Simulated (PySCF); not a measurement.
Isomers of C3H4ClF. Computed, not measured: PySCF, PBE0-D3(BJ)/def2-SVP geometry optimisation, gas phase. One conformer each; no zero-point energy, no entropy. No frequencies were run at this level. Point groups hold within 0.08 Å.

**Question.** Rank from lowest to highest electronic energy at this level (kJ/mol).
A. `Cl/C=C(/C)F`
B. `C(=C(/C)F)/Cl`

**Answer.** B (0.0), A (1.9).

Neighbours about 10 kJ/mol apart or less (C/C(F)=C\Cl and C/C(F)=C/Cl) can change places with a better method, another conformer or zero-point energy. C/C(F)=C\Cl and C/C(F)=C/Cl are stereoisomers, 1.9 kJ/mol apart in the conformers taken.

| SMILES | E (Eh) | E rel (kJ/mol) | dipole (D) | point group | A, B, C (MHz) |
| --- | --- | --- | --- | --- | --- |
| C/C(F)=C\Cl | -676.05523 | 0.0 | 0.90 | Cs | 9035, 2253, 1824 |
| C/C(F)=C/Cl | -676.05450 | 1.9 | 2.60 | Cs | 9997, 2282, 1880 |

**Question.** As an exercise, what shares would exp(−E/RT) give at 298.15 K from these electronic energies alone (no entropy, no degeneracies)?

**Answer.** RT = 2.479 kJ/mol: C/C(F)=C\Cl 68.5 %, C/C(F)=C/Cl 31.5 %.

Of two timed runs behind this (PBE0-D3(BJ)/def2-SVP geometry optimisation; inputs of 9 atoms), the shorter took 26 s of wall time and the longer 33 s, on one thread of Arm Neoverse V1. The hosts were shared with other jobs.
